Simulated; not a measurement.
input.yaml

```yaml
crystal:
  periodic: [false, false, false]
  atoms:
    - { symbol: B, position_ang: [-0.060247, 0.27504, -0.387209] }
    - { symbol: F, position_ang: [0.102999, 0.569059, 2.102569] }
    - { symbol: H, position_ang: [1.094248, -0.069282, -0.518845] }
    - { symbol: H, position_ang: [-1.058668, -0.409632, -0.301056] }
    - { symbol: O, position_ang: [0.158237, -0.56858, 2.822406] }
    - { symbol: H, position_ang: [-0.75097, -0.597704, 3.199235] }
magnetization:
  spin_polarized: true
  initial_magnetization: 1
basis:
  gaussian: { orbitals: def2-SVP }
hamiltonian:
  xc: pbe
relax:
  f_tol: 0.03
  max_steps: 50
output:
  orbitals: {}
```

Command:

```bash
$ dft run input.yaml --threads 1 --pin off --max-ram 2048MiB --backend cpu --events-out ev --progress --plain --runs-dir out
```

Hardware: 1 thread of Intel(R) Xeon(R) Platinum 8488C (Sapphire Rapids) (shared host).

Question: Roughly how long does this run take, and how much memory?

Answer: 25 s, with a peak of 0.15 GiB, for 22 ionic steps.
